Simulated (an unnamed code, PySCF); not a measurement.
Molecule: C$_{3}$H$_{5}$Cl (charge 0, singlet). 
Coordinates optimised at B3LYP-D3(BJ)/def2-TZVP (unnamed code):
SMILES: C/C=C/Cl
```xyz
9

C     -2.4001     0.0573    -0.0666
C     -0.9526     0.4339    -0.0613
C      0.0292    -0.4473     0.0387
Cl     1.7132    -0.0083     0.0448
H     -2.8847     0.3888    -0.9890
H     -2.9297     0.5371     0.7609
H     -2.5361    -1.0211     0.0213
H     -0.7075     1.4873    -0.1443
H     -0.1263    -1.5137     0.1251
```


Property: enthalpy of formation at 298 K (from the atomisation energy, B3LYP-D3(BJ)/def2-TZVP harmonic zero-point and thermal terms from PySCF, and the atoms' enthalpies of formation in the G2/97 table; no spin-orbit terms, and no core term in the frozen-core levels), in kJ/mol. Correlated levels leave the core frozen unless marked. UHF or UKS for open shells. No spin-orbit coupling. Non-relativistic. The coupled-cluster limit lacks core correlation, which all-electron functionals hold. CBS(X,Y): correlation extrapolated as X^-3; Hartree-Fock from the larger set.

| level | program | enthalpy of formation at 298 K (kJ/mol) |
|---|---|---|
| r2SCAN-D4/def2-TZVPD | unnamed code + dftd4 | -21.7 |
| B3LYP-D3(BJ)/def2-TZVPD | unnamed code + dftd3 | -11.3 |

Q: Estimate the value at CCSD(T)/CBS(cc-pV(T+d)Z,cc-pV(Q+d)Z) as computed with the unnamed code.

A: -3.6 kJ/mol, so B3LYP-D3(BJ)/def2-TZVPD differs from it by -7.7 kJ/mol.
